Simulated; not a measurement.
A rate constant, worked out

An elementary step of C$_{3}$H$_{7}$F, closed shell (C₃H₇F (CC(C)F) → C₃H₆ (C=CC) + HF; F–C, C–H broken or loosened, F–H formed or tightened). The start structure is the reactant molecule, and the electronic barrier above it is 2.634 eV by CCSD(T) at an estimated basis limit (MP2 extrapolated from triple and quadruple zeta, plus CCSD(T) − MP2 in triple zeta). Basis: def2-TZVPP and def2-QZVPP; cores frozen in the correlated methods. Extrapolation: Hartree–Fock as exp(−7.88 √X), correlation as X^−2.97. Harmonic wavenumbers at PBE0-D4/def2-TZVP, in cm⁻¹:

Start: 213, 255, 352, 412, 477, 838, 928, 940, 965, 1159, 1173, 1198, 1369, 1370, 1407, 1409, 1472, 1475, 1482, 1501, 3043, 3053, 3057, 3130, 3138, 3141, 3143.

Saddle: 1657i, 201, 264, 389, 501, 515, 553, 887, 920, 948, 993, 1083, 1212, 1279, 1294, 1383, 1430, 1452, 1483, 1541, 1686, 3040, 3128, 3149, 3175, 3204, 3246.

Q: Work out the transition-state-theory rate constant at 900 K from these numbers alone (harmonic vibrations; rotation, path degeneracy and anharmonicity left out), and the Wigner tunnelling factor. Use 1 cm⁻¹ = 1.2398 × 10⁻⁴ eV and k_B = 8.617 × 10⁻⁵ eV/K.

A: Zero-point energies, half the sums: start 42100/2 cm⁻¹ = 2.6099 eV; saddle, real modes only, 38956/2 cm⁻¹ = 2.4150 eV.
Barrier with zero-point energy: 2.634 + 2.4150 − 2.6099 = 2.4391 eV.
k_BT = 0.07756 eV, so the barrier is 31.45 k_BT.
Vibrational partition functions from the zero-point level, ln q = −Σ ln(1 − exp(−hν/k_BT)): start 6.989, saddle 7.096.
k = (k_BT/h) exp(ln q‡ − ln q) exp(−E0/k_BT), with log₁₀(k_BT/h in s⁻¹) = 13.27: log₁₀ k = 13.27 + (0.107 − 31.45)/2.3026 = -0.34, so k ≈ 5 × 10^(-1) s⁻¹.
Wigner factor: 1 + (hν‡/k_BT)²/24 = 1 + (2.65)²/24 = 1.29. A change of 1 kcal/mol (0.043 eV) in the barrier would change k by a factor of 1.7 at this temperature.

No T1 diagnostic of these runs exceeds 0.019.

For scale, one of the runs: CCSD(T)/def2-TZVPP, 222 basis functions, launched by `dft run in.yaml --threads 4 --pin off --events-out ev --progress --plain --max-ram 9574MiB`. Time: 23 s of wall clock on 4 CPU threads of an Intel Xeon 6975P-C; the host was shared. Peak host memory: 4.2 GiB.
